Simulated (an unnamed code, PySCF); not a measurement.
Pair of molecules: H2O (SMILES O) (first 3 atoms) with C2H4 (SMILES C=C); geometry from B3LYP-D3(BJ)/def2-TZVP, rigid monomers moved along the line of their centres of mass till H3···C5 is 2.83 Å.
(charge 0, multiplicity 1):
```csv
atom,x (Å),y (Å),z (Å)
O,0.1368,0.0734,-0.5066
H,-0.6768,0.5221,-0.7576
H,0.1165,0.0402,0.4589
C,-0.3251,-0.5954,3.1854
C,0.3032,0.5720,3.2356
H,-1.4046,-0.6642,3.2472
H,0.2147,-1.5292,3.0843
H,1.3828,0.6412,3.1778
H,-0.2369,1.5053,3.3404
```

Interaction energies are E(AB) − E(A) − E(B) at the monomers' geometry in the complex; basis-set methods are counterpoise corrected.

Correlated levels freeze the cores. CBS: X⁻³ extrapolation of the correlation energy, Hartree–Fock from the larger set.

The values were computed with the unnamed code (Gaussian orbitals); PySCF for the dispersion terms. Values without a source in brackets are computed.

PBE/def2-TZVPPD gives -8.5 kJ/mol for the interaction energy.

Question: Where do these levels fall relative to PBE: PBE-D3(BJ)/def2-TZVPPD, r2SCAN/def2-TZVPPD, PBE0/def2-TZVPPD, wB97M-V/def2-TZVPPD, MP2/CBS(aug-cc-pVDZ, aug-cc-pVTZ), MP2/CBS(aug-cc-pVDZ, aug-cc-pVTZ) + ΔCCSD(T)/aug-cc-pVDZ.

Answer: PBE-D3(BJ)/def2-TZVPPD -2.4; r2SCAN/def2-TZVPPD -0.6; PBE0/def2-TZVPPD 0.2; wB97M-V/def2-TZVPPD -0.8; MP2/CBS(aug-cc-pVDZ, aug-cc-pVTZ) -0.9; MP2/CBS(aug-cc-pVDZ, aug-cc-pVTZ) + ΔCCSD(T)/aug-cc-pVDZ -0.5 kJ/mol. 1 of 6 lie above PBE; the widest gap is to PBE-D3(BJ)/def2-TZVPPD.

The unnamed code is an electronic-structure program.
